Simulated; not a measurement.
input.yaml

```yaml
crystal:
  periodic: [false, false, false]
  atoms:
    - { symbol: Al, position_ang: [0.0, 0.0, -0.313775] }
    - { symbol: H, position_ang: [0.0, 0.0, 2.440714] }
    - { symbol: H, position_ang: [1.402134, 0.0, -1.091418] }
    - { symbol: H, position_ang: [-1.402134, 0.0, -1.091418] }
    - { symbol: Cl, position_ang: [0.0, 0.0, 3.785898] }
magnetization:
  spin_polarized: true
  initial_magnetization: 1
basis:
  gaussian: { orbitals: def2-SVPD }
hamiltonian:
  xc: pbe0
  dispersion: d4
relax:
  f_tol: 0.03
  max_steps: 50
```

Launched with:

```bash
$ dft run input.yaml --threads 2 --pin off --max-ram 3072MiB --backend cpu --events-out ev --progress --plain --runs-dir out
```

Hardware: 2 threads of Intel(R) Xeon(R) 6975P-C (Granite Rapids), on a shared host.

Problem. Roughly how long does this run take, and how much memory?

Solution. 5.1 s, with a peak of 0.17 GiB, for 5 ionic steps.
